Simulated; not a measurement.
## Molecular dynamics of CH5O

input.yaml

```yaml
crystal:
  periodic: [false, false, false]
  atoms:
    - { symbol: H, position_ang: [-0.9901, -1.0164, 0.3233] }
    - { symbol: H, position_ang: [-1.9536, -1.069, 0.4778] }
    - { symbol: O, position_ang: [0.2602, -0.8265, 0.1421] }
    - { symbol: C, position_ang: [0.572, 0.461, -0.1671] }
    - { symbol: H, position_ang: [1.6617, 0.4779, -0.3105] }
    - { symbol: H, position_ang: [0.1134, 0.8039, -1.1069] }
    - { symbol: H, position_ang: [0.3363, 1.1692, 0.6413] }
magnetization:
  spin_polarized: true
  initial_magnetization: 1
basis:
  gaussian: { orbitals: cc-pVDZ }
hamiltonian:
  xc: pbe
md:
  timestep: 0.5
  n_steps: 150
  ensemble: nve
  temperature: 300.0
  initial_velocities: maxwell_boltzmann
  seed: 800853
```

Launched with:

```bash
$ dft run input.yaml --threads 1 --pin off --max-ram 2048MiB --backend cpu --events-out ev --progress --plain --runs-dir out
```

It starts from a rough guess of a transition structure, not a stationary point.

Output, in part (one step line in 3, the closing report, with atoms numbered from 0):

```
md step     0: t =     0.00 fs  T =   300.0 K  F+E_penalty+E_count = -3158.39514039 eV  E_kin = 0.193890 eV  conserved = -3158.20125039 eV  (63 SCF iters)
md step     3: t =     1.50 fs  T =   296.5 K  F+E_penalty+E_count = -3158.39281531 eV  E_kin = 0.191629 eV  conserved = -3158.20118617 eV  (36 SCF iters)
md step     6: t =     3.00 fs  T =   295.8 K  F+E_penalty+E_count = -3158.39223992 eV  E_kin = 0.191162 eV  conserved = -3158.20107771 eV  (34 SCF iters)
md step     9: t =     4.50 fs  T =   307.7 K  F+E_penalty+E_count = -3158.40062224 eV  E_kin = 0.198889 eV  conserved = -3158.20173357 eV  (36 SCF iters)
md step    12: t =     6.00 fs  T =   250.2 K  F+E_penalty+E_count = -3158.36298343 eV  E_kin = 0.161719 eV  conserved = -3158.20126470 eV  (35 SCF iters)
md step    15: t =     7.50 fs  T =   253.6 K  F+E_penalty+E_count = -3158.36481380 eV  E_kin = 0.163900 eV  conserved = -3158.20091395 eV  (34 SCF iters)
md step    18: t =     9.00 fs  T =   342.1 K  F+E_penalty+E_count = -3158.42347193 eV  E_kin = 0.221098 eV  conserved = -3158.20237372 eV  (35 SCF iters)
md step    21: t =    10.50 fs  T =   293.8 K  F+E_penalty+E_count = -3158.39097467 eV  E_kin = 0.189853 eV  conserved = -3158.20112123 eV  (34 SCF iters)
md step    24: t =    12.00 fs  T =   288.5 K  F+E_penalty+E_count = -3158.38718329 eV  E_kin = 0.186442 eV  conserved = -3158.20074092 eV  (34 SCF iters)
md step    27: t =    13.50 fs  T =   403.4 K  F+E_penalty+E_count = -3158.46256490 eV  E_kin = 0.260711 eV  conserved = -3158.20185374 eV  (34 SCF iters)
md step    30: t =    15.00 fs  T =   418.0 K  F+E_penalty+E_count = -3158.47293329 eV  E_kin = 0.270166 eV  conserved = -3158.20276711 eV  (35 SCF iters)
md step    33: t =    16.50 fs  T =   328.3 K  F+E_penalty+E_count = -3158.41190669 eV  E_kin = 0.212188 eV  conserved = -3158.19971845 eV  (39 SCF iters)
md step    36: t =    18.00 fs  T =   469.3 K  F+E_penalty+E_count = -3158.50665362 eV  E_kin = 0.303333 eV  conserved = -3158.20332103 eV  (38 SCF iters)
md step    39: t =    19.50 fs  T =   392.2 K  F+E_penalty+E_count = -3158.45468682 eV  E_kin = 0.253498 eV  conserved = -3158.20118923 eV  (40 SCF iters)
md step    42: t =    21.00 fs  T =   361.4 K  F+E_penalty+E_count = -3158.43402352 eV  E_kin = 0.233557 eV  conserved = -3158.20046691 eV  (41 SCF iters)
md step    45: t =    22.50 fs  T =   496.8 K  F+E_penalty+E_count = -3158.52424587 eV  E_kin = 0.321057 eV  conserved = -3158.20318925 eV  (48 SCF iters)
md step    48: t =    24.00 fs  T =   420.9 K  F+E_penalty+E_count = -3158.47246818 eV  E_kin = 0.272025 eV  conserved = -3158.20044366 eV  (78 SCF iters)
md step    51: t =    25.50 fs  T =   503.4 K  F+E_penalty+E_count = -3158.52816996 eV  E_kin = 0.325327 eV  conserved = -3158.20284252 eV  (47 SCF iters)
md step    54: t =    27.00 fs  T =   494.4 K  F+E_penalty+E_count = -3158.52161404 eV  E_kin = 0.319505 eV  conserved = -3158.20210906 eV  (53 SCF iters)
md step    57: t =    28.50 fs  T =   382.8 K  F+E_penalty+E_count = -3158.44754569 eV  E_kin = 0.247428 eV  conserved = -3158.20011780 eV  (42 SCF iters)
md step    60: t =    30.00 fs  T =   503.3 K  F+E_penalty+E_count = -3158.52786628 eV  E_kin = 0.325315 eV  conserved = -3158.20255139 eV  (40 SCF iters)
md step    63: t =    31.50 fs  T =   463.0 K  F+E_penalty+E_count = -3158.50141034 eV  E_kin = 0.299265 eV  conserved = -3158.20214577 eV  (38 SCF iters)
md step    66: t =    33.00 fs  T =   426.2 K  F+E_penalty+E_count = -3158.47646579 eV  E_kin = 0.275429 eV  conserved = -3158.20103677 eV  (38 SCF iters)
md step    69: t =    34.50 fs  T =   512.9 K  F+E_penalty+E_count = -3158.53444179 eV  E_kin = 0.331458 eV  conserved = -3158.20298366 eV  (37 SCF iters)
md step    72: t =    36.00 fs  T =   403.5 K  F+E_penalty+E_count = -3158.46102796 eV  E_kin = 0.260766 eV  conserved = -3158.20026148 eV  (39 SCF iters)
md step    75: t =    37.50 fs  T =   502.0 K  F+E_penalty+E_count = -3158.52615474 eV  E_kin = 0.324432 eV  conserved = -3158.20172264 eV  (39 SCF iters)
md step    78: t =    39.00 fs  T =   551.3 K  F+E_penalty+E_count = -3158.55971039 eV  E_kin = 0.356292 eV  conserved = -3158.20341811 eV  (37 SCF iters)
md step    81: t =    40.50 fs  T =   443.3 K  F+E_penalty+E_count = -3158.48622121 eV  E_kin = 0.286498 eV  conserved = -3158.19972308 eV  (39 SCF iters)
md step    84: t =    42.00 fs  T =   562.9 K  F+E_penalty+E_count = -3158.56745451 eV  E_kin = 0.363832 eV  conserved = -3158.20362213 eV  (36 SCF iters)
md step    87: t =    43.50 fs  T =   437.0 K  F+E_penalty+E_count = -3158.48301467 eV  E_kin = 0.282413 eV  conserved = -3158.20060134 eV  (36 SCF iters)
md step    90: t =    45.00 fs  T =   453.3 K  F+E_penalty+E_count = -3158.49393651 eV  E_kin = 0.292944 eV  conserved = -3158.20099237 eV  (37 SCF iters)
md step    93: t =    46.50 fs  T =   542.7 K  F+E_penalty+E_count = -3158.55455348 eV  E_kin = 0.350743 eV  conserved = -3158.20381038 eV  (38 SCF iters)
md step    96: t =    48.00 fs  T =   397.2 K  F+E_penalty+E_count = -3158.45598679 eV  E_kin = 0.256737 eV  conserved = -3158.19925005 eV  (37 SCF iters)
md step    99: t =    49.50 fs  T =   531.5 K  F+E_penalty+E_count = -3158.54725819 eV  E_kin = 0.343529 eV  conserved = -3158.20372934 eV  (37 SCF iters)
md step   102: t =    51.00 fs  T =   457.6 K  F+E_penalty+E_count = -3158.49707114 eV  E_kin = 0.295769 eV  conserved = -3158.20130194 eV  (36 SCF iters)
md step   105: t =    52.50 fs  T =   405.9 K  F+E_penalty+E_count = -3158.46276392 eV  E_kin = 0.262338 eV  conserved = -3158.20042608 eV  (37 SCF iters)
md step   108: t =    54.00 fs  T =   528.7 K  F+E_penalty+E_count = -3158.54508551 eV  E_kin = 0.341671 eV  conserved = -3158.20341422 eV  (36 SCF iters)
md step   111: t =    55.50 fs  T =   419.5 K  F+E_penalty+E_count = -3158.47131419 eV  E_kin = 0.271139 eV  conserved = -3158.20017520 eV  (37 SCF iters)
md step   114: t =    57.00 fs  T =   499.0 K  F+E_penalty+E_count = -3158.52566334 eV  E_kin = 0.322529 eV  conserved = -3158.20313454 eV  (37 SCF iters)
md step   117: t =    58.50 fs  T =   461.1 K  F+E_penalty+E_count = -3158.50002051 eV  E_kin = 0.298025 eV  conserved = -3158.20199521 eV  (36 SCF iters)
md step   120: t =    60.00 fs  T =   342.5 K  F+E_penalty+E_count = -3158.42138014 eV  E_kin = 0.221351 eV  conserved = -3158.20002904 eV  (37 SCF iters)
md step   123: t =    61.50 fs  T =   473.1 K  F+E_penalty+E_count = -3158.50861143 eV  E_kin = 0.305782 eV  conserved = -3158.20282914 eV  (38 SCF iters)
md step   126: t =    63.00 fs  T =   414.3 K  F+E_penalty+E_count = -3158.46951348 eV  E_kin = 0.267770 eV  conserved = -3158.20174353 eV  (38 SCF iters)
md step   129: t =    64.50 fs  T =   396.9 K  F+E_penalty+E_count = -3158.45792913 eV  E_kin = 0.256486 eV  conserved = -3158.20144357 eV  (39 SCF iters)
md step   132: t =    66.00 fs  T =   466.7 K  F+E_penalty+E_count = -3158.50426086 eV  E_kin = 0.301604 eV  conserved = -3158.20265673 eV  (37 SCF iters)
md step   135: t =    67.50 fs  T =   376.7 K  F+E_penalty+E_count = -3158.44374806 eV  E_kin = 0.243465 eV  conserved = -3158.20028294 eV  (40 SCF iters)
md step   138: t =    69.00 fs  T =   487.4 K  F+E_penalty+E_count = -3158.51719053 eV  E_kin = 0.314987 eV  conserved = -3158.20220308 eV  (53 SCF iters)
md step   141: t =    70.50 fs  T =   474.4 K  F+E_penalty+E_count = -3158.50964764 eV  E_kin = 0.306600 eV  conserved = -3158.20304813 eV  (49 SCF iters)
md step   144: t =    72.00 fs  T =   363.3 K  F+E_penalty+E_count = -3158.43470795 eV  E_kin = 0.234779 eV  conserved = -3158.19992904 eV  (49 SCF iters)
md step   147: t =    73.50 fs  T =   480.5 K  F+E_penalty+E_count = -3158.51419875 eV  E_kin = 0.310571 eV  conserved = -3158.20362817 eV  (47 SCF iters)
md step   150: t =    75.00 fs  T =   335.0 K  F+E_penalty+E_count = -3158.41700573 eV  E_kin = 0.216484 eV  conserved = -3158.20052125 eV  (89 SCF iters)
Total energy: -3158.41703364 eV, -116.0696851343 hartree
Atom 0 at    -3.455509    -0.519006     1.140234 Å, force    -1.666381     0.066271    -1.241776 eV/Å
Atom 1 at    -4.136736    -0.489651     0.637776 Å, force     1.676506    -0.066331     1.238720 eV/Å
Atom 2 at     0.614926    -0.906103     0.048230 Å, force    -0.399054     0.854337    -0.139245 eV/Å
Atom 3 at     0.547454     0.468420    -0.140008 Å, force    -0.004823    -0.852514     0.482266 eV/Å
Atom 4 at     1.551292     0.948517     0.040318 Å, force    -0.425827     0.299822    -0.373034 eV/Å
Atom 5 at     0.110025     0.655888    -1.178311 Å, force     0.385777     0.060270     0.457834 eV/Å
Atom 6 at    -0.239111     0.944895     0.552078 Å, force     0.433802    -0.361854    -0.424764 eV/Å
Dipole moment:    -0.072931     0.391474    -0.070761 e Å
```

All steps were run. The conserved energy stayed within 0.38 meV per atom of its start (net change 0.1 meV per atom), so the integration is sound. The system heated up, since it started high on the potential surface and ran downhill. A run of 0.075 ps of so small a system gives no equilibrium averages.

The step under study would form H1–O3 and break H1–H2. These pairs go: H1–O3 1.28 → 4.23 Å, H1–H2 0.98 → 0.85 Å. In the last frame they stand as before the step (other bonds may differ from the relaxed reactants and products). It ends as CH3O + H2. Pairs count as bonded within 1.25 times the sum of covalent radii (0.12 Å more for H–H).

Last frame:

```xyz
7
Properties=species:S:1:pos:R:3
H -3.455 -0.519 1.140
H -4.137 -0.490 0.638
O 0.615 -0.906 0.048
C 0.547 0.468 -0.140
H 1.551 0.949 0.040
H 0.110 0.656 -1.178
H -0.239 0.945 0.552
```

Run time: 3 min on 1 thread of Intel(R) Xeon(R) Platinum 8488C (Sapphire Rapids), on a shared host, peak memory 0.12 GiB.
